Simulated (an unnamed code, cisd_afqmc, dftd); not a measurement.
Reaction: CH4S (methanethiol, SMILES SC) → CH3 (SMILES [CH3], doublet) + HS (SMILES [SH], doublet) (the C-S bond breaks)
Each species at its own B3LYP-D3(BJ)/def2-TZVP minimum (unnamed code).

Quantity: bond dissociation energy (enthalpy at 298 K, B3LYP-D3(BJ) rigid-rotor harmonic-oscillator terms), in kcal/mol. Open shells are spin-unrestricted; no spin-orbit coupling. Correlated methods leave the cores frozen. Rows without X2C or -DK are non-relativistic. AFQMC is phaseless with a CISD trial state; ± is one standard error, without the phaseless bias. Outlying blocks are dropped, and bars are widened where a walk drifts. Over all cases where full CI ran beside it in this data, AFQMC minus full CI had a median of +0.1 mEh and passed +0.4 mEh in a tenth of the cases. CBS(X,Y): correlation extrapolated as X^-3, Hartree-Fock from the larger set (Q,5: extrapolated as (X+1)exp(-9√X)). A bracket is a step between two methods taken in the basis named. The functionals are non-relativistic, so their misses hold any scalar relativity. Double hybrids freeze cores in their MP2 part. 'core' is core correlation in cc-pwCVTZ (1s frozen past Ne), 'X2C' scalar relativity in cc-pVTZ-DK, both at CCSD(T).

```tsv
level	program	bond dissociation energy (kcal/mol)	difference against the last row
r2SCAN/def2-TZVPD	unnamed code	69.8	-5.5
PBE0-D3(BJ)/def2-TZVPD	unnamed code + dftd3	74.4	-0.9
r2SCANh/def2-TZVPD	unnamed code	69.1	-6.2
CAM-B3LYP/def2-TZVPD	unnamed code	70.3	-5.0
wB97X-V/def2-TZVPD	unnamed code	75.8	0.5
B2GP-PLYP-D3(BJ)/def2-TZVPD	unnamed code + dftd3	72.4	-2.9
MP2/cc-pV(T+d)Z	unnamed code	76.2	0.9
CCSD/cc-pV(Q+d)Z	unnamed code	70.5	-4.8
CCSD/CBS(cc-pV(Q+d)Z,cc-pV(5+d)Z)	unnamed code	71.8	-3.5
CCSD(T)/cc-pV(D+d)Z	unnamed code	68.1	-7.2
CCSD(T)/cc-pV(5+d)Z	unnamed code	74.4	-0.9
AFQMC/CISD/cc-pV(T+d)Z	cisd_afqmc	71.5 ± 0.3	-3.8
CCSD(T)/CBS(cc-pV(Q+d)Z,cc-pV(5+d)Z) + [CCSDT(Q) - CCSD(T)]/cc-pV(D+d)Z + core + X2C	unnamed code	75.3	0.0
```
